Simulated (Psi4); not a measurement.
# C2H6O2 (ethylene glycol): B2PLYP/6-31G(d) (density fitting for correlation, spherical functions)

What is the energy change on altering one bond length of C2H6O2 (ethylene glycol) at B2PLYP/6-31G* (density fitting for correlation, spherical functions)? 

The results are computed with Psi4 1.11.

2 further runs of the same task are left out: 2 set aside as unsound or not needed. Runs told in other sessions of the task aren't counted.

## 1. The system as given

C2H6O2 has 10 atoms, charge 0, and is taken as a singlet. As SMILES, `OCCO`. Geometry: relaxed at PBE0-D4/def2-TZVP. This is one conformer, not always the lowest.

Bond lengths: O1–C2 1.405 Å, C2–C3 1.511 Å, C3–O4 1.418 Å, O1–H5 0.964 Å, C2–H6 1.103 Å, C2–H7 1.094 Å, C3–H8 1.098 Å, C3–H9 1.092 Å, O4–H10 0.961 Å. Some angles: O1–C2–C3 111.3°, C2–C3–O4 110.8°, O1–C2–H6 110.9°, O1–C2–H7 107.6°, C3–C2–H6 109.4°, C3–C2–H7 110.1°, C2–O1–H5 106.3°, C2–C3–H8 110.6°, C2–C3–H9 109.7°, O4–C3–H8 111.6°.

## 2. The energy at B2PLYP/6-31G(d) (density fitting for correlation, spherical functions)

The input, calc.in:

```
memory 2200 MB

molecule {
  0 1
  O      1.594740     0.477540    -0.358550
  C      0.467310     0.567480     0.474870
  C     -0.466910    -0.601430     0.262960
  O     -0.861020    -0.691060    -1.096370
  H      1.272180     0.189190    -1.220010
  H     -0.078840     1.509510     0.299070
  H      0.820990     0.583590     1.509640
  H     -1.334450    -0.528250     0.931350
  H      0.055390    -1.535640     0.481230
  H     -1.469390     0.029060    -1.284180
  symmetry c1
}

set basis 6-31G*
set reference rks
set puream true
set e_convergence 1e-09
set d_convergence 1e-08
set scf_type pk
set dft_radial_points 99
set dft_spherical_points 590
set num_frozen_docc 4

energy('b2plyp')
print_variables()
```

Started as:

```
$ psi4 -n 1 calc.in calc.out
```

calc.out (excerpt; [...] marks lines left out):

```text
[...]
  Running in c1 symmetry.
[...]
  Nuclear repulsion =  133.970475283770668
[...]
  Multiplicity = 1
[...]
  Nalpha       = 17
  Nbeta        = 17
[...]
    Number of basis functions: 68
[...]
   @RKS iter   1:  -229.63348808012722   -4.79912e-01   8.89835e-03 ADIIS/DIIS
[...]
   @RKS iter  11:  -229.79407848337556   -1.53477e-12   6.24428e-09 DIIS
[...]
    Orbital Energies [Eh]
    ---------------------
    Doubly Occupied:
       1A    -19.746026     2A    -19.722985     3A    -10.668394
       4A    -10.662120     5A     -1.181428     6A     -1.149808
       7A     -0.848506     8A     -0.721905     9A     -0.599544
      10A     -0.576146    11A     -0.539954    12A     -0.512406
      13A     -0.471002    14A     -0.415390    15A     -0.406216
      16A     -0.363993    17A     -0.330818
[...]
  @RKS Final Energy:  -229.79407848337556
   => Energetics <=
    Nuclear Repulsion Energy =            133.9704752837706678
    One-Electron Energy =                -579.2519243862633402
    Two-Electron Energy =                 230.0129556043293633
    DFT Exchange-Correlation Energy =     -14.5255849852122498
    Empirical Dispersion Energy =           0.0000000000000000
    VV10 Nonlocal Energy =                  0.0000000000000000
    Total Energy =                       -229.7940784833755572
[...]
 Multipole Moments:
 ------------------------------------------------------------------------------------
     Multipole            Electronic (a.u.)      Nuclear  (a.u.)        Total (a.u.)
 ------------------------------------------------------------------------------------
 L = 1.  Multiply by 2.5417464519 to convert [e a0] to [Debye]
 Dipole X            :          0.7865675           -1.6838191           -0.8972516
 Dipole Y            :         -0.2766634            0.5554959            0.2788325
 Dipole Z            :         -1.7023115            1.9090710            0.2067595
 Magnitude           :                                                    0.9620590
[...]
```

Run time: 14 s. Hardware: 1 thread of AMD EPYC 7B13 (Zen 3), shared host; peak memory 1.3 GiB.

## 3. The distorted shape, same level

The input, input.dat:

```
memory 2.2 GB

molecule molecule1 {
  0 1
  O      3.38599237     0.98710600     0.60678917
  C      1.25545845     1.15706797     2.18172472
  C     -0.50996149    -1.05185180     1.78127285
  O     -1.62709199    -1.30591414    -2.07183903
  H      2.77644231     0.44220347    -1.02113430
  H      0.22338453     2.93724667     1.84951086
  H      1.92381678     1.18751146     4.13715662
  H     -2.14937449    -0.91356164     3.04434690
  H      0.47704246    -2.81725284     2.19374337
  H     -2.77674467     0.05491544    -2.42674849
  units bohr
  symmetry c1
}

set {
  reference rks
  puream true
  e_convergence 1e-09
  d_convergence 1e-08
  scf_type pk
  dft_radial_points 99
  dft_spherical_points 590
  num_frozen_docc 4
}

energy('b2plyp/6-31G*')
```

Started as:

```
$ psi4 -n 1 input.dat output.dat
```

output.dat (excerpt; [...] marks lines left out):

```text
[...]
  Running in c1 symmetry.
[...]
  Nuclear repulsion =  121.762665529390034
[...]
  Multiplicity = 1
[...]
  Nalpha       = 17
  Nbeta        = 17
[...]
    Number of basis functions: 68
[...]
   @RKS iter   1:  -229.46659565393284   -8.96789e-01   1.02821e-02 ADIIS/DIIS
[...]
   @RKS iter  13:  -229.68163971877519   -1.68541e-11   9.32704e-09 DIIS
[...]
    Orbital Energies [Eh]
    ---------------------
    Doubly Occupied:
       1A    -19.733088     2A    -19.727301     3A    -10.715881
       4A    -10.689183     5A     -1.169424     6A     -1.056067
       7A     -0.879815     8A     -0.727684     9A     -0.591271
      10A     -0.548649    11A     -0.524025    12A     -0.491887
      13A     -0.470661    14A     -0.415393    15A     -0.354550
      16A     -0.344494    17A     -0.341241
[...]
  @RKS Final Energy:  -229.68163971877519
   => Energetics <=
    Nuclear Repulsion Energy =            121.7626655293900342
    One-Electron Energy =                -554.9420925470271868
    Two-Electron Energy =                 217.9361925860625320
    DFT Exchange-Correlation Energy =     -14.4384052872005473
    Empirical Dispersion Energy =           0.0000000000000000
    VV10 Nonlocal Energy =                  0.0000000000000000
    Total Energy =                       -229.6816397187751875
[...]
 Multipole Moments:
 ------------------------------------------------------------------------------------
     Multipole            Electronic (a.u.)      Nuclear  (a.u.)        Total (a.u.)
 ------------------------------------------------------------------------------------
 L = 1.  Multiply by 2.5417464519 to convert [e a0] to [Debye]
 Dipole X            :          0.9484252           -1.5651985           -0.6167734
 Dipole Y            :         -0.1747489            0.5824731            0.4077242
 Dipole Z            :         -1.3931821            2.3182074            0.9250253
 Magnitude           :                                                    1.1841960
[...]
```

Wall time 15 s (1 thread of AMD EPYC 7B13 (Zen 3), shared host); peak memory 1.2 GiB.

## 4. Results

Level: B2PLYP/6-31G* (density fitting for correlation, spherical functions), 4 core orbitals frozen.

```
                                                         quantity          value
                                        first shape: total energy  -229.99438 Eh
                   first shape: HOMO energy (SCF part's orbitals)       -9.00 eV
                   first shape: LUMO energy (SCF part's orbitals)        3.31 eV
                 first shape: HOMO–LUMO gap (SCF part's orbitals)       12.31 eV
                                    distorted shape: total energy  -229.89462 Eh
               distorted shape: HOMO energy (SCF part's orbitals)       -9.29 eV
               distorted shape: LUMO energy (SCF part's orbitals)       -0.45 eV
             distorted shape: HOMO–LUMO gap (SCF part's orbitals)        8.84 eV
energy change with the C3–O4 bond stretched from 1.418 to 2.127 Å       2.715 eV
```

In words: With the C3–O4 bond stretched from 1.418 to 2.127 Å the energy rises by 2.71 eV (63 kcal/mol). The first shape isn't relaxed at this level, so the change isn't measured from a minimum.
